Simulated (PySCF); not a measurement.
1,1-dichloropropane, C₃H₆Cl₂.
Numbering: `[CH3:1][CH2:2][CH:3]([Cl:4])[Cl:5]` (hydrogens: H6, H7, H8 on C1; H9, H10 on C2; H11 on C3)

Geometry (PBE0-D3(BJ)/def2-SVP, Å), atoms numbered from 1 in this order:
```
atom  x, y, z in Å
C1    -1.5943    0.1080   -0.1328
C2    -0.3236   -0.0999    0.6727
C3     0.9424    0.0239   -0.1487
Cl4    1.1121    1.6598   -0.8448
Cl5    2.3701   -0.3753    0.8387
H6    -2.4783   -0.0019    0.5117
H7    -1.6804   -0.6281   -0.9476
H8    -1.6196    1.1123   -0.5793
H9    -0.2579    0.6187    1.5051
H10   -0.3088   -1.1065    1.1216
H11    0.9505   -0.6682   -1.0005
```

Level: B3LYP/def2-SVPD in PySCF, non-relativistic, on one gas-phase PBE0-D3(BJ)/def2-SVP geometry that isn't relaxed in the solvent. The solvent is an IEF-PCM continuum (cavity from Bondi-type radii × 1.2). Only the electrostatic response of the medium enters.

Gas phase at B3LYP/def2-SVPD: HOMO -8.42 eV, LUMO -0.40 eV, dipole 2.25 D.

Problem. What does the continuum do to the energy, the frontier levels and the dipole at B3LYP/def2-SVPD in benzene and dimethylsulfoxide?

Solution. 
| solvent | ε | E(solvent) − E(gas) (kJ/mol) | polarisation term (kJ/mol) | distortion of the solute (kJ/mol) | HOMO (eV) | LUMO (eV) | dipole (D) |
| --- | --- | --- | --- | --- | --- | --- | --- |
| benzene | 2.271 | -6.17 | -6.64 | 0.47 | -8.42 | -0.37 | 2.57 |
| dimethylsulfoxide | 46.83 | -13.91 | -16.60 | 2.69 | -8.44 | -0.37 | 3.02 |

Polarisation term: ½ Σ q·V over the induced surface charges. Distortion: the rise of the solute's own energy as its density leaves the gas-phase optimum. From benzene to dimethylsulfoxide the lowering changes by a factor 2.26, Onsager's factor (ε − 1)/(2ε + 1) by 2.11 and ε itself by 20.6.

Problem. Which radius a makes the point-dipole formula ΔE = −[(ε − 1)/(2ε + 1)]·μ²/a³ give the value in dimethylsulfoxide, with the gas-phase dipole?

Solution. μ = 0.883 au and |ΔE| = 0.00530 Eh give a = 2.19 Å; the farthest nucleus lies 2.77 Å from the centroid of the nuclei, so such a sphere wouldn't even hold the nuclei. The formula assumes a rigid point dipole at the centre of a sphere.

Problem. Give the dipole vector in the frame of the coordinates (D, pointing from negative to positive charge), gas and dimethylsulfoxide.

Solution. Gas (-1.95, -1.11, -0.06), solvent (-2.54, -1.62, -0.14). Its length changes by +34 % and its direction by 3°.

Problem. How does the static polarisability (B3LYP/def2-SVPD, frozen core, with the continuum's full static response) change?

Solution. 
```json
{"medium": "gas", "isotropic (au)": "67.4", "principal values (au)": "55.7, 69.4, 77.1", "⟨r²⟩ of the electrons (bohr²)": "776.8"}
{"medium": "benzene", "isotropic (au)": "76.9", "principal values (au)": "63.8, 79.0, 87.9", "⟨r²⟩ of the electrons (bohr²)": "776.9"}
{"medium": "dimethylsulfoxide", "isotropic (au)": "91.6", "principal values (au)": "79.0, 92.6, 103.3", "⟨r²⟩ of the electrons (bohr²)": "777.0"}
```

The isotropic value in dimethylsulfoxide is 1.36 times the gas-phase one; no cavity-field correction is applied. ⟨r²⟩ is taken about the centre of nuclear charge.

Run times: 3 timed runs behind this (TDDFT B3LYP/def2-SVPD; inputs of 11 atoms) needed 34 to 42 s of wall time each, on one thread (processor not recorded).
